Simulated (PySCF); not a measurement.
# Worked example: the barrier

An elementary step of C₂H₃Cl₂F, closed shell (C₂H₃Cl₂F (CC(F)(Cl)Cl) → C₂H₂Cl₂ (C=C(Cl)Cl) + HF; bonds formed: F1–H8; bonds broken: F1–C2, C5–H8). “Start” is the structure reached by relaxing down from the saddle towards the reactants; PBE0-D4/def2-TZVP structures. The saddle:

F1  (-0.660, -1.005, 1.323)
C2  (-0.181, -0.363, -0.512)
Cl3  (0.739, -1.688, -1.028)
Cl4  (-1.739, -0.252, -1.167)
C5  (0.425, 0.743, 0.119)
H6  (1.508, 0.762, 0.105)
H7  (-0.090, 1.690, 0.011)
H8  (-0.002, 0.114, 1.149)
(Å)

Program: PySCF 2.14 with density fitting (its default auxiliary sets; JK sets also for MP2 and CCSD(T)). Basis: def2-TZVPP and def2-QZVPP. Cores are frozen in the correlated methods.

Energies in eV:

| quantity | saddle | start |
| --- | --- | --- |
| Hartree–Fock, triple zeta (X = 3) | -29820.24297 | -29823.99555 |
| Hartree–Fock, quadruple zeta (X = 4) | -29821.15459 | -29824.89947 |
| MP2 correlation, X = 3 | -27.16378 | -26.40162 |
| MP2 correlation, X = 4 | -29.58000 | -28.79817 |
| CCSD(T) correlation, X = 3 | -29.46916 | -28.77190 |

(1) Work out the barrier at the basis limit: extrapolate Hartree–Fock as E(X) = E∞ + A exp(−7.88 √X) and the MP2 correlation as E(X) = E∞ + B X^−2.97 (the exponents that Neese and Valeev fitted for def2-TZVPP and QZVPP), then add CCSD(T) − MP2 in triple zeta.

The T1 diagnostic stays at or below 0.019.

## Answers

(1) Each step is linear, so take the differences first (saddle − start): Hartree–Fock 3.75258 (X = 3) and 3.74488 (X = 4); MP2 correlation -0.76216 and -0.78183; CCSD(T) correlation -0.69726.
Two points give E∞ = E(4) + w [E(4) − E(3)], with w = 1/(exp(7.88 (2 − √3)) − 1) = 0.1377 for Hartree–Fock and w = 1/((4/3)^2.97 − 1) = 0.7407 for the correlation.
Hartree–Fock: 3.74488 + 0.1377 × (-0.00770) = 3.7438 eV.
MP2 correlation: -0.78183 + 0.7407 × (-0.01967) = -0.7964 eV.
CCSD(T) − MP2: -0.69726 − (-0.76216) = 0.0649 eV.
Sum: 3.7438 + (-0.7964) + 0.0649 = 3.0123 eV, or 69.47 kcal/mol. Plain CCSD(T) in triple zeta gives 3.0553 eV, so the larger basis shifts the result by -0.0430 eV.

For scale, one of the runs: CCSD(T)/def2-TZVPP, 219 basis functions, launched by `OMP_NUM_THREADS=4 python run.py`. Time: 21 min of wall clock on 4 CPU threads of an Intel Xeon; the host was shared. Peak host memory: 4 GiB.
